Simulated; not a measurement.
We consider α-phase Ga, described by BLYP (PAW).

Settings: plane-wave cutoff 520 eV, 16×16×14 k mesh (along the axes of the cell as run), Fermi–Dirac smearing 0.093 eV (set by the program), scalar-relativistic PAW data made under PBE.

Computed at the level's own relaxed cell: orthorhombic, space group Cmce, with x, y and z along a, b and c, where b is the long axis.

Problem. What does this level give for the elastic constant C33, Voigt–Reuss–Hill bulk modulus, elastic constant C44, Poisson ratio, elastic constant C11, elastic constant C12, elastic constant C13 and elastic constant C66?

Solution. 
- elastic constant C33: 49.8 GPa
- Voigt–Reuss–Hill bulk modulus: 30.3 GPa
- elastic constant C44: 28.0 GPa
- Poisson ratio: 0.252
- elastic constant C11: 43.8 GPa
- elastic constant C12: 17.4 GPa
- elastic constant C13: 26.6 GPa
- elastic constant C66: 15.6 GPa

Elastic constants are with the ions relaxed.
